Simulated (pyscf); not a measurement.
`[CH3][CH3]` + `[OH][Zn][OH]` → `[CH3][Zn][OH]` + `[CH3][OH]`, a four-centre exchange (singlet surface; C–C, O–Zn broken, C–Zn, C–O formed). Single points on ωB97X-D3(BJ)/def2-SVP structures (PySCF, gas phase). Energies in kcal/mol from the separated reactants.

Small-basis levels: PySCF, no dispersion term, spherical d functions. AM1 to PM7: differences of heats of formation from MOPAC, which are fitted to 298 K values and so differ in kind from electronic energies by zero-point and thermal terms. GFN2-xTB: tblite. Cost: rough CPU time at the saddle relative to B3LYP/6-31G*+LANL2DZ, from one job on a shared machine.

```json
[
 {"level": "HF/STO-3G", "barrier": "173.8", "reaction energy": "+45.4", "cost": "0.1"},
 {"level": "HF/6-31G*+LANL2DZ", "barrier": "114.2", "reaction energy": "+24.0", "cost": "0.09"},
 {"level": "PBE/6-31G*+LANL2DZ", "barrier": "77.5", "reaction energy": "+22.9", "cost": "1"},
 {"level": "B3LYP/STO-3G", "barrier": "___", "reaction energy": "+44.8", "cost": "2"},
 {"level": "M06-2X/6-31G*+LANL2DZ", "barrier": "___", "reaction energy": "+22.2", "cost": "3"},
 {"level": "PBE/def2-SVP", "barrier": "79.6", "reaction energy": "+17.9", "cost": "2"},
 {"level": "GFN2-xTB", "barrier": "85.4", "reaction energy": "+16.8", "cost": "–"},
 {"level": "PM6", "barrier": "63.5", "reaction energy": "-15.2", "cost": "–"},
 {"level": "PM7", "barrier": "62.3", "reaction energy": "-8.6", "cost": "–"},
 {"level": "ωB97M-D3(BJ)/def2-TZVP", "barrier": "___", "reaction energy": "+21.5", "cost": "–"}
]
```

**Question.** What belongs in the gaps?

**Answer.** 
- B3LYP/STO-3G, barrier: 103.2
- M06-2X/6-31G*+LANL2DZ, barrier: 87.9
- ωB97M-D3(BJ)/def2-TZVP, barrier: 93.3

Against the last row the barrier runs from -31.0 (PM7) to +80.5 kcal/mol (HF/STO-3G). ωB97M-D3(BJ)/def2-TZVP has limits of its own. On the product side the descent ends in an adduct with a O–Zn contact (not fully relaxed), 13.4 kcal/mol under the separated species and 85.9 kcal/mol under the saddle at ωB97X-D3(BJ)/def2-TZVP. What is counted as broken (O–Zn) persists as a longer contact in the product adduct; parting that adduct is a step of its own. The same reactants have a lower exit, to H₃C–CH₂–Zn–OH + H₂O (barrier +35.7 kcal/mol at ωB97M-D3(BJ)/def2-TZVP, against +93.3 kcal/mol here). One saddle was located; it need not be the lowest between these sides. In the def2 sets elements up to Kr have no core potential.
